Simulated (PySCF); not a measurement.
A species of formula C3H4O2 has this rotational fingerprint, computed with PBE0/def2-SVPD in PySCF (dipole) on a GFN2-xTB geometry, gas phase:

- Rotational constants: A = 18909, B = 3285, C = 3152 MHz
- Dipole components: |μa| = 2.15 D, |μb| = 1.29 D, |μc| = 0.32 D
- Inertial defect: -20.27 u·Å²
- κ: -0.98

**Question.** Which structure is it? (One computed conformer of each.)
A. `O=C1CCO1` (2-oxetanone)
B. `[O:1]=[CH:2][C@H:3]1[CH2:4][O:5]1` with O1–C2–C3–C4 133°
C. `O=C1COC1` (3-oxetanone)

**Answer.** B. It is O=C[C@H]1CO1, a near-prolate asymmetric top, point group C1. The candidates at the same level (rigid rotor, commonest isotopes):

| SMILES | A (MHz) | B (MHz) | C (MHz) | μa (D) | μb (D) | μc (D) | Δ (u·Å²) | point group | rotor |
| --- | --- | --- | --- | --- | --- | --- | --- | --- | --- |
| O=C1COC1 | 12498 | 5004 | 3743 | 1.07 | 0.00 | 0.00 | -6.43 | C2v | asymmetric top |
| O=C1CCO1 | 12634 | 5305 | 3922 | 3.86 | 1.89 | 0.00 | -6.42 | Cs | asymmetric top |
| O=C[C@H]1CO1 | 18909 | 3285 | 3152 | 2.15 | 1.29 | 0.32 | -20.27 | C1 | near-prolate asymmetric top |

`O=C1COC1` has B 52 % too high; `O=C1CCO1` has B 62 % too high. No structure here is proved a minimum.

Cost: 3 timed runs behind this (TDDFT PBE0/def2-SVPD; inputs of 9 atoms) took 9.2 to 14 s of wall time each, on one thread of Arm Neoverse V1 (where recorded). Some hosts were shared with other jobs, which can slow a run.
